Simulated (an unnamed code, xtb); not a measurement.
Two isomers of C4H3F+

Structure a is the doublet with the links of `[CH2+]C1=C(F)[CH]1` and structure b is the doublet with the links of `FC1=C[CH+][CH]1`. Both are isolated ions in the gas phase, relaxed with PBE0-D3(BJ)/def2-SVP; the shapes shown needn't be the lowest conformers.

a (Å):

```json
{"atom": "C", "x (Å)": "-1.4017", "y (Å)": "-0.1102", "z (Å)": "1.9610"}
{"atom": "C", "x (Å)": "-0.7678", "y (Å)": "0.9982", "z (Å)": "1.3752"}
{"atom": "C", "x (Å)": "0.3450", "y (Å)": "1.7533", "z (Å)": "1.0599"}
{"atom": "C", "x (Å)": "-0.8659", "y (Å)": "2.1938", "z (Å)": "0.6471"}
{"atom": "F", "x (Å)": "1.5905", "y (Å)": "1.9210", "z (Å)": "1.1127"}
{"atom": "H", "x (Å)": "-0.8081", "y (Å)": "-0.8635", "z (Å)": "2.4851"}
{"atom": "H", "x (Å)": "-2.4873", "y (Å)": "-0.2172", "z (Å)": "1.8915"}
{"atom": "H", "x (Å)": "-1.5055", "y (Å)": "2.9176", "z (Å)": "0.1350"}
```

b (Å):

```yaml
atoms:
  - { symbol: C, position_ang: [-1.3247, 0.9889, 0.7358] }
  - { symbol: C, position_ang: [-1.0080, -0.0015, 1.7321] }
  - { symbol: C, position_ang: [-0.0510, 0.9512, 2.1995] }
  - { symbol: C, position_ang: [-0.3571, 1.9417, 1.2169] }
  - { symbol: F, position_ang: [-2.1444, 1.0130, -0.2084] }
  - { symbol: H, position_ang: [-1.3410, -1.0033, 2.0006] }
  - { symbol: H, position_ang: [0.6695, 0.9294, 3.0260] }
  - { symbol: H, position_ang: [-0.0193, 2.9434, 0.9540] }
```

Task: Estimate which is lower in electronic energy at CCSD(T)/def2-SVP, and by roughly how much.

Result: The CCSD(T)/def2-SVP calculation puts structure b lower, by 2.0 kcal/mol.

How the difference moves with the method:

| level | geometry | E(b) − E(a) (kcal/mol) | departure from the last row (kcal/mol) | job, with rough time for the two |
| --- | --- | --- | --- | --- |
| GFN2-xTB | GFN2-xTB | −0.8 | +1.3 | optimisation |
| HF/STO-3G | GFN2-xTB | −12.9 | −10.9 | single point, 0.22 s |
| r2SCAN-D4/def2-SVP | GFN2-xTB | −2.8 | −0.8 | single point, 2.3 s |
| PBE0-D3(BJ)/def2-SVP | PBE0-D3(BJ)/def2-SVP | −1.7 | +0.3 | optimisation, 29 s |
| HF/def2-SVP | PBE0-D3(BJ)/def2-SVP | −0.9 | +1.1 | part of the CCSD(T) run |
| MP2/def2-SVP | PBE0-D3(BJ)/def2-SVP | +1.6 | +3.7 | part of the CCSD(T) run |
| CCSD(T)/def2-SVP | PBE0-D3(BJ)/def2-SVP | −2.0 |  | single point, 16 s |

As drawn, both hold the same kinds of bond in the same numbers. Structure a has a 3-membered ring, b a 4-membered ring.

MP2/def2-SVP puts the two in the other order. The largest departure from CCSD(T)/def2-SVP is that of HF/STO-3G, 10.9 kcal/mol.

With harmonic frequencies from PBE0-D3(BJ)/def2-SVP (ideal gas, rigid rotor, one conformer each, 298.15 K, 1 atm): on the last row, ΔE + ΔZPE = −2.9, ΔH = −2.8, ΔG = −2.6 kcal/mol.

Open shells are spin-unrestricted, with notable spin contamination under HF/STO-3G, HF/def2-SVP, MP2/def2-SVP, CCSD(T)/def2-SVP. The correlated steps freeze 5 core orbitals. Codes used: unnamed code, xtb 6.7.1; the last row on 2 threads of Intel(R) Xeon(R) 6975P-C (Granite Rapids) on a shared host.
